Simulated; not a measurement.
The input, for the program:

```yaml
crystal:
  periodic: [false, false, false]
  atoms:
    - {symbol: Al, position_ang: [0.000000, 0.000000, 0.000000]}
    - {symbol: Al, position_ang: [0.000000, 0.000000, 2.311000]}
basis:
  gaussian: {orbitals: cc-pVTZ}
total_charge: 1
magnetization: {spin_polarized: false, initial_magnetization: 3}
correlation: {method: ccsdt_q, electrons: outside_noble_gas}
```

```sh
$ dft run in.yaml --threads 1 --pin off --events-out ev --progress --plain --max-ram 2393MiB
```

(1) Roughly how long does this take on 1 thread of Arm Neoverse N1, shared host, and how much host memory?

```
772 factors; integrals over basis functions are off by at most 1.2e-7 eV
mean field evaluation 1: about -13156.0159 eV, gradient 6.0e0 eV
mean field evaluation 2: about -13156.2270 eV, gradient 5.7e0 eV
mean field evaluation 4: about -13156.3958 eV, gradient 5.1e-1 eV
mean field evaluation 8: about -13156.4000 eV, gradient 1.3e-4 eV
mean field evaluation 16: about -13156.4591 eV, gradient 5.5e-1 eV
mean field evaluation 32: about -13157.0637 eV, gradient 2.0e-6 eV
mean field evaluation 64: about -13157.0588 eV, gradient 5.9e-1 eV
mean field evaluation 96: about -13156.7823 eV, gradient 3.7e0 eV
mean field evaluation 128: about -13156.5370 eV, gradient 1.2e0 eV
mean field evaluation 160: about -13156.2867 eV, gradient 2.6e0 eV
...
mean field -13157.06368670 eV, -483.5131723081 hartree, gradient 1.3e-6 eV, S^2 3.750000; 14 other end points of the search recorded, 0 dependent functions left out
...
determinant -13157.06368670 eV, -483.5131723081 hartree, with singles and doubles -13159.12565393 eV, -483.5889482062 hartree
determinant -13156.39995668 eV, -483.4887806799 hartree, with singles and doubles -13159.06062840 eV, -483.5865585621 hartree
determinant -13154.30941431 eV, -483.4119546648 hartree, with singles and doubles -13156.56033983 eV, -483.4946746519 hartree
determinant -13153.90233618 eV, -483.3969948193 hartree, with singles and doubles -13156.15073837 eV, -483.4796220758 hartree
determinant -13157.06368670 eV, -483.5131723081 hartree, with singles and doubles -13159.09513315 eV, -483.5878265882 hartree
determinant -13156.39995668 eV, -483.4887806799 hartree, with singles and doubles -13158.99742745 eV, -483.5842359699 hartree
10 core orbitals not correlated: weight in the atoms' cores, before any rotation towards them, 1.000 or more for the frozen orbitals, at most 0.000 for the correlated occupied ones
reference -13157.06368670 eV, -483.5131723081 hartree; 4, 1 occupied and 54, 57 virtual orbitals, 772 factors
second order -1.51851008 eV of doubles, -0.03244882 eV of singles
...
cycle   6  -2.15234597 eV  change    1.4e-3 eV  update   6.4e-4
cycle   7  -2.15267525 eV  change   -3.3e-4 eV  update   2.5e-4
cycle   8  -2.15288954 eV  change   -2.1e-4 eV  update   8.9e-5
cycle   9  -2.15281899 eV  change    7.1e-5 eV  update   4.1e-5
cycle  10  -2.15280645 eV  change    1.3e-5 eV  update   2.1e-5
cycle  11  -2.15280801 eV  change   -1.6e-6 eV  update   9.7e-6
cycle  12  -2.15281163 eV  change   -3.6e-6 eV  update   3.5e-6
cycle  13  -2.15281089 eV  change    7.4e-7 eV  update   1.5e-6
cycle  14  -2.15281010 eV  change    7.9e-7 eV  update   5.2e-7
cycle  15  -2.15281006 eV  change    4.8e-8 eV  update   2.4e-7
perturbative correction -0.00369173 eV, -0.0001356686 hartree
Total energy: -13159.22018849 eV, -483.5924222870 hartree
```

## Answers

(1) 44 s wall and 0.38 GiB.
